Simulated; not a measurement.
Two isomers of C3H4O2: A = `O=C1CCO1`, B = `OC1=CCO1`.

Computed with an electronic-structure code on PBE0-D4/def2-TZVP structures; ΔE is electronic, products minus reactants. CCSD(T)/CBS adds triple-zeta CCSD(T) − MP2 to the extrapolated MP2 energy (def2 sets, frozen cores). Functionals use def2-TZVPP. B3LYP here is the variant with VWN-RPA as its local correlation; programs differ in this. One conformer a species, not always the lowest.

Q: Which isomer does CCSD(T)/CBS put lower? Give the gap. (Estimate.)

A: Computed: A, by 32.4 kcal/mol.

Q: Give E(B) − E(A) in kcal/mol with MP2/def2-TZVPP, BLYP-D4, B3LYP, PBE0-D4, LDA (SPW92), B3LYP-D4, CCSD/def2-TZVPP. (Best estimate.)

A: The calculation gave: MP2/def2-TZVPP 33.4, BLYP-D4 34.3, B3LYP 33.7, PBE0-D4 32.8, LDA (SPW92) 30.3, B3LYP-D4 33.7, CCSD/def2-TZVPP 33.7. None reverses the order clearly.

Q: Does the order hold for the free energy at 298.15 K (harmonic terms from PBE0-D4)? (Best estimate.)

A: the program gave: Yes: G(B) − G(A) = +31.6 kcal/mol, for one conformer each.

Largest T1 diagnostic: 0.015.

Leaving LDA and LC-ωPBE aside and taking each functional with its dispersion term where it has one, the values, not all of them listed here, spread over 1.8 kcal/mol, from HSE06-D4 to ωB97X-V. LDA lies −3.0 kcal/mol from PBE without D4. At CCSD(T), def2-SVP lies +3.7 kcal/mol from the extrapolated value and def2-TZVPP +1.3 kcal/mol.

Wall-clock times of runs on species here (9 atoms): BLYP-D4/def2-TZVPP single point (2 runs), 1.3 to 3.7 s each; CCSD(T)/def2-SVP single point (2 runs), 2.7 to 7 s each; wB97X-V/def2-TZVPP single point (2 runs), 4.6 to 12 s each; PBE0-D4/def2-TZVP vibrational analysis (2 runs), 71 s to 3.8 min each. They ran on 2 to 4 threads of Arm Neoverse V1 or Intel Xeon Platinum 8259CL. The hosts were shared, so the times are rough. The program was a development build.
